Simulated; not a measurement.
**bcc Li: surface energy of the (211) face by level of theory**

No measured value is used here.

| level (code) | value (J/m²) |
|---|---|
| LDA | … |
| PBE | 0.54 |
| PBEsol | 0.56 |
| r²SCAN | 0.54 |

Task: Complete the blanks.

Result: 
- LDA, value (J/m²): 0.60

Computed faces are unreconstructed. Each level is taken at its own relaxed cell. The program's density-functional and Hartree–Fock values are scalar-relativistic unless marked +SOC, with PAW data made under PBE.
